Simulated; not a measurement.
**H4N2Si: energy of protonation at one site from a Python script**

A script is to give the energy of protonation at one site; the system is H4N2Si.

Program: an electronic-structure code, driven from Python. Level of theory: PBE0/def2-SVP. These are calculated values, not measurements.

## (1) Starting point

Bond lengths: N1–Si2 1.628 Å, Si2–N3 1.664 Å, N1–H4 0.989 Å, N1–H5 1.010 Å, N3–H6 1.036 Å, N3–H7 1.066 Å. Angles: N1–Si2–N3 91.8°, Si2–N1–H4 113.0°, Si2–N1–H5 111.8°, H4–N1–H5 102.6°, Si2–N3–H6 109.9°, Si2–N3–H7 112.4°, H6–N3–H7 102.9°.

No structure file is read: the coordinates are typed or built in the script.

## (2) Script

Input file pa_h4n2si.py:

```python
'''Adding a proton to H4N2Si.'''

import dft
import numpy as np

geometry_ang = [
    ('N', [-0.9757, 0.4178, -0.5039]),
    ('Si', [-0.197, -1.0088, -0.4107]),
    ('N', [0.9983, -0.3536, 0.5437]),
    ('H', [-1.9325, 0.321, -0.7355]),
    ('H', [-1.0118, 0.8846, 0.3911]),
    ('H', [1.2706, 0.5764, 0.1783]),
    ('H', [1.9094, -0.9054, 0.4913]),
]
geometry = dft.Crystal.molecule()
for symbol, xyz in geometry_ang:
    geometry = geometry.atom(symbol, xyz)

job = (
    geometry.calculation()
    .basis(gaussian='def2-SVP')
    .functional('pbe0')
)
symbols = [site.symbol for site in geometry.cartesian_sites]
start = np.array([site.position_ang for site in geometry.cartesian_sites], dtype=float)
r = job.relax(force_tolerance=0.01).run(threads=1).report
end = np.array(r['positions_ang'])

# start the new hydrogen opposite the existing bonds
away = sum((end[2] - end[j]) / np.linalg.norm(end[2] - end[j]) for j in [1, 5, 6]) + np.array([0.15, 0.1, -0.2])
proton = end[2] + 1.0 * away / np.linalg.norm(away)
acid = dft.Crystal.molecule()
for symbol, place in zip(symbols, end):
    acid = acid.atom(symbol, place.tolist())
acid = acid.atom('H', proton.tolist())
protonated = (
    acid.calculation()
    .basis(gaussian='def2-SVP')
    .functional('pbe0')
    .charge(1)
    .relax(force_tolerance=0.01, max_steps=80)
)
after = protonated.run(threads=1).report
xyz = np.array(after['positions_ang'])
reach = np.linalg.norm(xyz[:-1] - xyz[-1], axis=1)
print(f'base {r["free_energy_ev"]:.5f} eV, protonated {after["free_energy_ev"]:.5f} eV')
print(f'the proton ends {reach.min():.3f} A from {symbols[reach.argmin()]}{reach.argmin()}')
print(f'electronic proton affinity {(r["free_energy_ev"] - after["free_energy_ev"]):.3f} eV')
```

## (3) The input behind the calls

The engine receives this input (first run):

```yaml
crystal:
  periodic: [false, false, false]
  atoms:
    - { symbol: "N", position_ang: [-0.9757, 0.4178, -0.5039] }
    - { symbol: Si, position_ang: [-0.197, -1.0088, -0.4107] }
    - { symbol: "N", position_ang: [0.9983, -0.3536, 0.5437] }
    - { symbol: H, position_ang: [-1.9325, 0.321, -0.7355] }
    - { symbol: H, position_ang: [-1.0118, 0.8846, 0.3911] }
    - { symbol: H, position_ang: [1.2706, 0.5764, 0.1783] }
    - { symbol: H, position_ang: [1.9094, -0.9054, 0.4913] }
basis:
  gaussian:
    orbitals: def2-SVP
hamiltonian:
  xc: pbe0
relax:
  f_tol: 0.01
```

## (4) Running it

On the command line:

```
$ python pa_h4n2si.py
```

Standard output:

```text
base -10911.90914 eV, protonated -10921.51007 eV
the proton ends 1.028 A from N2
electronic proton affinity 9.601 eV
```

Wall time 51 s (1 thread of Arm Neoverse V2, shared host); peak memory 0.2 GiB.

## (5) What changed from run to run

The engine's inputs for the other runs:

Run 2, against run 1:

```diff
@@ -4,7 +4,8 @@
-    - { symbol: "N", position_ang: [-0.9757, 0.4178, -0.5039] }
-    - { symbol: Si, position_ang: [-0.197, -1.0088, -0.4107] }
-    - { symbol: "N", position_ang: [0.9983, -0.3536, 0.5437] }
-    - { symbol: H, position_ang: [-1.9325, 0.321, -0.7355] }
-    - { symbol: H, position_ang: [-1.0118, 0.8846, 0.3911] }
-    - { symbol: H, position_ang: [1.2706, 0.5764, 0.1783] }
-    - { symbol: H, position_ang: [1.9094, -0.9054, 0.4913] }
+    - { symbol: "N", position_ang: [-1.2261976316651335, 0.31967895478384295, -0.3557109236714852] }
+    - { symbol: Si, position_ang: [-0.18150866367252774, -1.054936055385463, -0.4306468183587261] }
+    - { symbol: "N", position_ang: [1.2324458469074717, -0.4010603919648773, 0.31752047554484575] }
+    - { symbol: H, position_ang: [-2.168582531156701, 0.2665559115818823, -0.7242829056936243] }
+    - { symbol: H, position_ang: [-1.0257035995365444, 1.239046140930887, 0.02780681464824549] }
+    - { symbol: H, position_ang: [1.3697633878923452, 0.5354986046901941, 0.6870062441997039] }
+    - { symbol: H, position_ang: [2.0610831912310896, -0.9727831646364661, 0.43260711333104057] }
+    - { symbol: H, position_ang: [1.2883864139105186, 0.04181117947475704, -0.5773177356274122] }
@@ -15,0 +17 @@
+total_charge: 1.0
@@ -17,0 +20 @@
+  max_steps: 80
```

## (6) What the script built

Run 2 starts from these 8 atoms:

```xyz
8

N    -1.226    0.320   -0.356
Si   -0.182   -1.055   -0.431
N     1.232   -0.401    0.318
H    -2.169    0.267   -0.724
H    -1.026    1.239    0.028
H     1.370    0.535    0.687
H     2.061   -0.973    0.433
H     1.288    0.042   -0.577
```

## (7) The engine's runs

The 2 runs, in the order started:

```csv
run,system,energy (eV),SCF cycles in all,CPU time (s)
1,H4N2Si,-10911.9091,82,15
2,"H5N2Si, charge +1",-10921.5101,158,36
```

Totals carry meaning only in balanced differences at one level of theory.

## (8) Path of the relaxation of run 1

Step by step:

```csv
step,energy from step 1 (eV),largest force component (eV/Å)
1,0.0000,4.9389
2,-0.6448,1.9000
3,-0.8056,0.7593
4,-0.8908,0.8656
5,-0.9753,0.1780
6,-0.9517,0.4068
7,-0.9875,0.1199
8,-0.9918,0.0157
9,-0.9919,0.0423
10,-0.9920,0.0037
```

Step 1 is the start. Step 6 was tried and not accepted.

Before: Bond lengths: N1–Si2 1.628 Å, Si2–N3 1.664 Å, N1–H4 0.989 Å, N1–H5 1.010 Å, N3–H6 1.036 Å, N3–H7 1.066 Å. Angles: N1–Si2–N3 91.8°, Si2–N1–H4 113.0°, Si2–N1–H5 111.8°, H4–N1–H5 102.6°, Si2–N3–H6 109.9°, Si2–N3–H7 112.4°, H6–N3–H7 102.9°.

After: Bond lengths: N1–Si2 1.728 Å, Si2–N3 1.728 Å, N1–H4 1.013 Å, N1–H5 1.016 Å, N3–H6 1.016 Å, N3–H7 1.013 Å. Angles: N1–Si2–N3 100.1°, Si2–N1–H4 120.3°, Si2–N1–H5 128.1°, H4–N1–H5 111.6°, Si2–N3–H6 128.1°, Si2–N3–H7 120.3°, H6–N3–H7 111.6°.

## (9) The relaxation of run 2, step by step

Relaxation path:

```
step  energy from step 1 (eV)  largest force component (eV/Å)
   1                   0.0000                          5.4213
   2                  -1.0299                          2.8416
   3                  -1.4586                          1.1338
   4                  -1.5584                          0.9329
   5                  -1.5881                          0.4086
   6                  -1.5783                          0.8399
   7                  -1.5997                          0.3112
   8                  -1.5932                          0.3849
   9                  -1.6027                          0.0461
  10                  -1.6042                          0.0267
  11                  -1.6046                          0.0220
  12                  -1.6024                          0.2252
  13                  -1.6045                          0.0693
  14                  -1.6047                          0.0060
  15                  -1.6051                          0.0357
  16                  -1.6031                          0.1267
  17                  -1.6053                          0.0484
  18                  -1.6054                          0.0413
  19                  -1.6056                          0.0385
  20                  -1.6057                          0.0359
  21                  -1.6057                          0.0275
  22                  -1.6057                          0.0164
  23                  -1.6057                          0.0055
```

Step 1 is the start. Steps 6, 8, 12, 13, 16 were tried and not accepted.

Before: Bond lengths: N1–Si2 1.728 Å, Si2–N3 1.728 Å, N1–H4 1.013 Å, N1–H5 1.016 Å, N3–H6 1.016 Å, N3–H7 1.013 Å, N3–H8 1.000 Å. Angles: N1–Si2–N3 100.1°, Si2–N1–H4 120.3°, Si2–N1–H5 128.1°, H4–N1–H5 111.6°, Si2–N3–H6 128.1°, Si2–N3–H7 120.3°, Si2–N3–H8 80.0°, H6–N3–H7 111.6°, H6–N3–H8 84.8°, H7–N3–H8 107.8°.

After: Bond lengths: N1–Si2 1.692 Å, Si2–N3 2.031 Å, N1–H4 1.022 Å, N1–H5 1.019 Å, N3–H6 1.028 Å, N3–H7 1.027 Å, N3–H8 1.028 Å. Angles: N1–Si2–N3 92.7°, Si2–N1–H4 117.9°, Si2–N1–H5 132.4°, H4–N1–H5 109.7°, Si2–N3–H6 113.2°, Si2–N3–H7 110.7°, Si2–N3–H8 113.2°, H6–N3–H7 106.3°, H6–N3–H8 106.7°, H7–N3–H8 106.3°.

## (10) What came out

| quantity | value |
| --- | --- |
| electronic proton affinity | 9.601 eV |
| runs compared | 2 |
| moves of the relaxation of run 1 | 8 |
| energy gained in run 1 | 0.992 eV |
| last largest force component of run 1 | 0.0037 eV/Å |
| moves of the relaxation of run 2 | 17 |
| energy gained in run 2 | 1.606 eV |
| last largest force component of run 2 | 0.0055 eV/Å |

In words: Run 1: The relaxation took 8 moves; the largest shift is 0.520 Å, of atom 6 (H). Run 2: After 17 moves the largest shift is 0.436 Å, of atom 8 (H). The proton is put on one chosen atom, which needn't be the most basic site, so the molecule's proton affinity can be higher; the ends are stationary points, not checked by frequencies, and zero-point and thermal terms count only where printed.
